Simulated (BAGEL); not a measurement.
**UHF/def2-SVPD (density fitting with qzvpp-jkfit) run of SiH2SF (SMILES F[SiH2][S])**

What is the vertical electron affinity of SiH2SF at UHF/def2-SVPD (density fitting with qzvpp-jkfit)? 

The calculation is run with BAGEL 1.2.2.

**1. The system as given**

SiH2SF: 5 atoms, total charge 0, spin state doublet. SMILES: `F[SiH2][S]`. Geometry: relaxed at PBE0-D4/def2-TZVP.

Bond lengths: F1–Si2 1.596 Å, Si2–S3 2.099 Å, Si2–H4 1.482 Å, Si2–H5 1.482 Å. Angles: F1–Si2–S3 114.0°, F1–Si2–H4 107.4°, F1–Si2–H5 107.4°, S3–Si2–H4 107.4°, S3–Si2–H5 107.4°, H4–Si2–H5 113.3°.

**2. The energy at UHF/def2-SVPD (density fitting with qzvpp-jkfit)**

hf.json

```json
{ "bagel" : [

{
  "title" : "molecule",
  "basis" : "def2-svpd.json",
  "df_basis" : "qzvpp-jkfit",
  "angstrom" : true,
  "geometry" : [
    { "atom" : "F", "xyz" : [   -0.324300,   -0.023300,    1.585400 ] },
    { "atom" : "Si", "xyz" : [    0.086000,   -0.081000,    0.044500 ] },
    { "atom" : "S", "xyz" : [   -1.148000,    1.061300,   -1.211000 ] },
    { "atom" : "H", "xyz" : [   -0.023500,   -1.493100,   -0.391000 ] },
    { "atom" : "H", "xyz" : [    1.459700,    0.462600,   -0.069300 ] }
  ]
},
{ "title" : "uhf", "nopen" : 1 },
{ "title" : "print", "file" : "orbitals.molden", "orbitals" : true }

]}
```

The basis set def2-SVPD is read from a file made from the Basis Set Exchange's data (not shown).

Launch:

```sh
$ BAGEL_NUM_THREADS=1 BAGEL hf.json > hf.out
```

What it wrote:

```text
* using 1 threads per process

  ===============================================================
  ===============================================================

  *** Geometry ***

  { "atom" : "F", "xyz" : [     -0.612838,     -0.044031,      2.995972 ] },
  { "atom" : "Si", "xyz" : [      0.162516,     -0.153068,      0.084093 ] },
  { "atom" : "S", "xyz" : [     -2.169406,      2.005566,     -2.288458 ] },
  { "atom" : "H", "xyz" : [     -0.044409,     -2.821550,     -0.738883 ] },
  { "atom" : "H", "xyz" : [      2.758433,      0.874187,     -0.130958 ] },

  Number of auxiliary basis functions:      369

  Since a DF basis is specified, we compute 2- and 3-index integrals:
    o Being stored without compression. Storage requirement is 0.024 GB

  Number of basis functions:       90
  Number of electrons      :       41

    * METHOD: MOLECULE                             0.12

  *** Open-shell HF ***

  === Nuclear Repulsion ===
   142.6437017366

      * DIIS with orbital gradients will be used.

  === UHF iteration (def2-svpd.json) ===
      0       -786.57731161          0.04203226           0.10
      1       -786.73805902          0.03183596           0.10
      2       -786.80416182          0.01854922           0.10
      3       -786.84334947          0.00189171           0.10
      4       -786.84473408          0.00053049           0.10
      5       -786.84491270          0.00015482           0.10
      6       -786.84494921          0.00003161           0.10
      7       -786.84495726          0.00000932           0.10
      8       -786.84495930          0.00000474           0.10
      9       -786.84496016          0.00000199           0.10
     10       -786.84496034          0.00000053           0.10
     11       -786.84496034          0.00000023           0.10
     12       -786.84496035          0.00000008           0.10
     13       -786.84496035          0.00000003           0.10
     14       -786.84496035          0.00000002           0.10
     15       -786.84496035          0.00000001           0.10
     16       -786.84496035          0.00000001           0.10
    * SCF iteration converged.

    * S^2 (UHF) is 0.7603

    * Permanent dipole moment:
           (   -0.334896,     0.196719,     0.347583) a.u.

    * METHOD: UHF                                  1.87

    * METHOD: PRINT                                0.01

  ===============================================================
```

Wall time 2.2 s (1 thread of Arm Neoverse V2, shared host); peak memory 0.096 GiB.

**3. The singlet anion, same level**

input.json

```json
{ "bagel": [

{
  "title": "molecule",
  "basis": "def2-svpd.json",
  "df_basis": "qzvpp-jkfit",
  "angstrom": true,
  "geometry": [
    { "atom": "F", "xyz": [      -0.324300,      -0.023300,       1.585400 ] },
    { "atom": "Si", "xyz": [       0.086000,      -0.081000,       0.044500 ] },
    { "atom": "S", "xyz": [      -1.148000,       1.061300,      -1.211000 ] },
    { "atom": "H", "xyz": [      -0.023500,      -1.493100,      -0.391000 ] },
    { "atom": "H", "xyz": [       1.459700,       0.462600,      -0.069300 ] }
  ]
},

{
  "title": "hf",
  "charge": -1
},

{
  "title": "print",
  "file": "orbitals.molden",
  "orbitals": true
}

]}
```

The basis set def2-SVPD is read from a file made from the Basis Set Exchange's data (not shown).

Launch:

```sh
$ BAGEL_NUM_THREADS=1 BAGEL input.json > input.out
```

What it wrote:

```text
* using 1 threads per process

  ===============================================================
  ===============================================================

  *** Geometry ***

  { "atom" : "F", "xyz" : [     -0.612838,     -0.044031,      2.995972 ] },
  { "atom" : "Si", "xyz" : [      0.162516,     -0.153068,      0.084093 ] },
  { "atom" : "S", "xyz" : [     -2.169406,      2.005566,     -2.288458 ] },
  { "atom" : "H", "xyz" : [     -0.044409,     -2.821550,     -0.738883 ] },
  { "atom" : "H", "xyz" : [      2.758433,      0.874187,     -0.130958 ] },

  Number of auxiliary basis functions:      369

  Since a DF basis is specified, we compute 2- and 3-index integrals:
    o Being stored without compression. Storage requirement is 0.024 GB

  Number of basis functions:       90
  Number of electrons      :       41

    * METHOD: MOLECULE                             0.12

  *** RHF ***

  === Nuclear Repulsion ===
   142.6437017366

      * DIIS with orbital gradients will be used.

  === RHF iteration (def2-svpd.json) ===
      0       -786.66291671          0.02100459           0.05
      1       -786.81945888          0.01517332           0.05
      2       -786.91183130          0.00144846           0.05
      3       -786.91310347          0.00047630           0.05
      4       -786.91329717          0.00011304           0.05
      5       -786.91330953          0.00003791           0.05
      6       -786.91331109          0.00001614           0.05
      7       -786.91331142          0.00000372           0.05
      8       -786.91331144          0.00000175           0.05
      9       -786.91331144          0.00000057           0.05
     10       -786.91331144          0.00000016           0.05
     11       -786.91331144          0.00000007           0.05
     12       -786.91331144          0.00000002           0.05
     13       -786.91331144          0.00000001           0.05
    * SCF iteration converged.

    * Permanent dipole moment:
           (   -0.955526,     0.905402,    -1.099591) a.u.

    * METHOD: HF                                   0.86

    * METHOD: PRINT                                0.01

  ===============================================================
```

Run time: 1.2 s. Hardware: 1 thread of Arm Neoverse V2, shared host; peak memory 0.095 GiB.

**4. Summary of results**

Level: UHF/def2-SVPD (density fitting with qzvpp-jkfit).

| quantity | value |
| --- | --- |
| doublet SiH2SF: total energy | -786.84496 Eh |
| doublet SiH2SF: dipole moment | 1.32 D |
| doublet SiH2SF: ⟨S²⟩ | 0.760 |
| singlet anion: total energy | -786.91331 Eh |
| singlet anion: HOMO energy | -3.38 eV |
| singlet anion: LUMO energy | 6.25 eV |
| singlet anion: HOMO–LUMO gap (to an unbound level, set by the basis) | 9.63 eV |
| vertical electron affinity (to the singlet anion) | 1.860 eV |

**Reading.** At fixed nuclei the extra electron is bound by 1.86 eV (179 kJ/mol).
